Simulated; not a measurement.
Geometry (Å), basis cc-pVTZ-DK:
```xyz
4

O     -0.02443     0.65299     0.02902
O      0.02443    -0.65299    -0.02902
H      0.92960     0.94279    -0.02175
H     -0.92960    -0.94279     0.02175
```

Output of a run of the program:

```
Functional definition: HF
integrals: 0.12 GiB planned
527 factors; integrals over basis functions are off by at most 7.1e-4 eV
mean field: 0.15 GiB planned
mean field evaluation 1: about -4095.9537 eV, gradient 2.3e1 eV
mean field evaluation 2: about -4095.9586 eV, gradient 2.3e1 eV
mean field evaluation 4: about -4097.6360 eV, gradient 1.7e0 eV
mean field evaluation 8: about -4097.6547 eV, gradient 2.7e-4 eV
mean field evaluation 16: about -4097.6481 eV, gradient 1.5e-1 eV
mean field evaluation 32: about -4094.9047 eV, gradient 6.7e-1 eV
mean field -4097.65471222 eV, -150.5860331840 hartree, gradient 1.1e-6 eV, S^2 0.770716; 3 other end points of the search recorded, 0 dependent functions left out
determinant -4097.65471222 eV, -150.5860331840 hartree, with singles and doubles -4110.66248555 eV, -151.0640600369 hartree
determinant -4094.91919028 eV, -150.4855046070 hartree, with singles and doubles -4107.46808214 eV, -150.9466678769 hartree
2 core orbitals not correlated
reference -4097.65471222 eV, -150.5860331840 hartree; 7, 6 occupied and 79, 80 virtual orbitals, 527 factors
second order -12.77479243 eV of doubles, -0.00000000 eV of singles
coupled cluster: 0.36 GiB planned
cycle   1  -12.91964449 eV  change    -1.2e0 eV  update   1.6e-2
cycle   2  -12.95544841 eV  change   -3.6e-2 eV  update   3.2e-3
cycle   3  -12.95234968 eV  change    3.1e-3 eV  update   1.1e-3
cycle   4  -12.95328963 eV  change   -9.4e-4 eV  update   3.0e-4
cycle   5  -12.95317950 eV  change    1.1e-4 eV  update   9.5e-5
cycle   6  -12.95320400 eV  change   -2.5e-5 eV  update   2.9e-5
cycle   7  -12.95321258 eV  change   -8.6e-6 eV  update   1.1e-5
perturbative correction -0.50499102 eV, -0.0185580778 hartree
Total energy: -4111.11291582 eV, -151.0806130440 hartree
Relativity: scalar
```

**Question.** Write an input that produces this run.

**Answer.** This is not unique; one that fits is 
Input:
```yaml
crystal:
  periodic: [false, false, false]
  atoms:
    - {symbol: O, position_ang: [-0.02442974, 0.65299425, 0.02901803]}
    - {symbol: O, position_ang: [0.02442974, -0.65299425, -0.02901803]}
    - {symbol: H, position_ang: [0.92959641, 0.94278890, -0.02174973]}
    - {symbol: H, position_ang: [-0.92959641, -0.94278890, 0.02174973]}
basis:
  gaussian:
    orbitals: cc-pVTZ-DK
total_charge: 1
magnetization: {spin_polarized: true, initial_magnetization: 1}
correlation: {method: ccsd_t, electrons: outside_noble_gas}
```
